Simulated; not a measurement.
What each rung costs, and what it gives

Saddle point of C3H4OS, singlet (C₃H₄OS (C=CC(O)=S) → C₃H₄OS (C=CC(=O)S); bonds formed: H1–S6; bonds broken: H1–O2), PBE0-D4/def2-TZVP structure:

H1  (-0.665, -2.220, 0.971)
O2  (-1.499, -1.191, 0.738)
C3  (-0.403, -0.698, 0.342)
C4  (-0.337, 0.657, -0.185)
C5  (0.793, 1.211, -0.611)
S6  (0.852, -1.832, 0.534)
H7  (-1.283, 1.188, -0.207)
H8  (1.728, 0.663, -0.581)
H9  (0.814, 2.222, -1.000)
(Å)

Barriers are electronic and count from the start structure reached by relaxing down the imaginary mode.

Program: an electronic-structure code. Basis: as named in each row. Cores are frozen in the correlated methods. B3LYP uses VWN-RPA correlation. Extrapolation: Hartree–Fock as exp(−7.88 √X), correlation as X^−2.97.

Times are rough, for one single point on 4 threads of a shared host (Arm Neoverse V1).

The estimate by CCSD(T) at an estimated basis limit (MP2 extrapolated from triple and quadruple zeta, plus CCSD(T) − MP2 in triple zeta) is 122.7 kJ/mol.

```json
{"method": "HF", "basis": "STO-3G", "time (s)": "under 1", "barrier (kJ/mol)": "206.1", "method less estimate": "83.4"}
{"method": "PBE-D4", "basis": "STO-3G", "time (s)": "under 1", "barrier (kJ/mol)": "57.5", "method less estimate": "-65.2"}
{"method": "SPW92", "basis": "def2-SVP", "time (s)": "under 1", "barrier (kJ/mol)": "85.1", "method less estimate": "-37.6"}
{"method": "B3LYP-D4", "basis": "6-31G", "time (s)": "under 1", "barrier (kJ/mol)": "142.9", "method less estimate": "20.2"}
{"method": "PBE-D4", "basis": "def2-SVP", "time (s)": "under 1", "barrier (kJ/mol)": "93.3", "method less estimate": "-29.4"}
{"method": "PBE0-D4", "basis": "def2-SVP", "time (s)": "under 1", "barrier (kJ/mol)": "113.5", "method less estimate": "-9.2"}
{"method": "SPW92", "basis": "def2-TZVPP", "time (s)": "1", "barrier (kJ/mol)": "89.8", "method less estimate": "-32.9"}
{"method": "PBE-D4", "basis": "def2-TZVPP", "time (s)": "2", "barrier (kJ/mol)": "97.4", "method less estimate": "-25.3"}
{"method": "BLYP-D4", "basis": "def2-TZVPP", "time (s)": "2", "barrier (kJ/mol)": "106.8", "method less estimate": "-15.9"}
{"method": "B3LYP-D4", "basis": "def2-TZVPP", "time (s)": "2", "barrier (kJ/mol)": "120.7", "method less estimate": "-2.0"}
{"method": "BHLYP-D4", "basis": "def2-TZVPP", "time (s)": "2", "barrier (kJ/mol)": "141.0", "method less estimate": "18.3"}
{"method": "PBE0-D4", "basis": "def2-TZVPP", "time (s)": "2", "barrier (kJ/mol)": "115.3", "method less estimate": "-7.4"}
{"method": "CAM-B3LYP-D4", "basis": "def2-TZVPP", "time (s)": "2", "barrier (kJ/mol)": "124.6", "method less estimate": "1.9"}
{"method": "wB97M-V", "basis": "def2-SVP", "time (s)": "3", "barrier (kJ/mol)": "120.9", "method less estimate": "-1.8"}
{"method": "CCSD(T)", "basis": "def2-SVP", "time (s)": "3", "barrier (kJ/mol)": "124.4", "method less estimate": "1.7"}
{"method": "r2SCAN-D4", "basis": "def2-TZVPP", "time (s)": "3", "barrier (kJ/mol)": "109.7", "method less estimate": "-13.0"}
{"method": "r2SCAN0-D4", "basis": "def2-TZVPP", "time (s)": "4", "barrier (kJ/mol)": "122.8", "method less estimate": "0.1"}
{"method": "B2PLYP", "basis": "def2-TZVPP", "time (s)": "4", "barrier (kJ/mol)": "119.5", "method less estimate": "-3.2"}
{"method": "RPA on PBE", "basis": "def2-TZVPP", "time (s)": "4", "barrier (kJ/mol)": "116.8", "method less estimate": "-5.9"}
{"method": "PBE-QIDH", "basis": "def2-TZVPP", "time (s)": "5", "barrier (kJ/mol)": "121.9", "method less estimate": "-0.8"}
{"method": "wB97X-V", "basis": "def2-TZVPP", "time (s)": "6", "barrier (kJ/mol)": "123.1", "method less estimate": "0.4"}
{"method": "wB97M-V", "basis": "def2-TZVPP", "time (s)": "6", "barrier (kJ/mol)": "123.5", "method less estimate": "0.8"}
{"method": "B97M-V", "basis": "def2-TZVPP", "time (s)": "7", "barrier (kJ/mol)": "120.7", "method less estimate": "-2.0"}
{"method": "MP2", "basis": "def2-QZVPP", "time (s)": "18", "barrier (kJ/mol)": "116.3", "method less estimate": "-6.4"}
{"method": "CCSD(T)", "basis": "def2-TZVPP", "time (s)": "86", "barrier (kJ/mol)": "122.9", "method less estimate": "0.2"}
```

All methods are single points on the PBE0-D4 structures.

The T1 diagnostic stays at or below 0.021. The restricted Hartree–Fock reference is unstable towards an unrestricted one at one or more of these structures.
